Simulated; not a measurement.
in.yaml

```yaml
crystal:
  periodic: [false, false, false]
  atoms:
    - {symbol: B, position_ang: [0.000000, 0.000000, 0.034809]}
    - {symbol: B, position_ang: [0.000000, 0.000000, -1.485618]}
    - {symbol: H, position_ang: [0.000000, 0.000000, 1.450809]}
basis:
  gaussian: {orbitals: 6-31G}
magnetization: {spin_polarized: false, initial_magnetization: 3}
correlation: {method: caspt2, electrons: all}
```

```sh
$ dft run in.yaml --threads 1 --pin off --events-out ev --progress --plain --max-ram 2393MiB
```

Q: One thing in this input was set wrong on purpose, beside settings that are merely unusual. What is the gravest fault, and what does the program do?

A: A method name that the input doesn't accept. How the run ends: refused.
```
Error: YAML parse error: error: line 10 column 23: unknown variant `caspt2`, expected one of mp2, rpa, ccsd, ccsd_t, bccd, bccd_t, ccsdt, ccsdt_q, ccsdt_q_b, ccsdtq, fci, sc_nevpt2, fic_nevpt4_sd, fic_mrcisd_q, fic_mrcisd_q_relaxed
  --> <input>:10:23
   |
 8 |   gaussian: {orbitals: 6-31G}
 9 | magnetization: {spin_polarized: false, initial_magnetization: 3}
10 | correlation: {method: caspt2, electrons: all}
   |                       ^ unknown variant `caspt2`, expected one of mp2, rpa, ccsd, ccsd_t, bccd, bccd_t, ccsdt, ccsdt_q, ccsdt_q_b, ccsdtq, fci, sc_nevpt2, fic_nevpt4_sd, fic_mrcisd_q, fic_mrcisd_q_relaxed
```

Timing: the CCSD(T)/6-31G run behind this (3 atoms in its input) lasted 0.03 s of wall time on one thread of Intel Xeon at 2.5 GHz. The host was shared, and the program was a development build.
